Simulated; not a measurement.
CaCl2 (Pnnm, No. 58), treated with rVV10 (PAW).

Settings: plane-wave cutoff 500 eV, scalar-relativistic PAW data made under PBE.

Computed at the level's own relaxed cell.

Problem. Predict the equilibrium volume per atom.

Solution. 
- equilibrium volume per atom: 27.59 Å³/atom
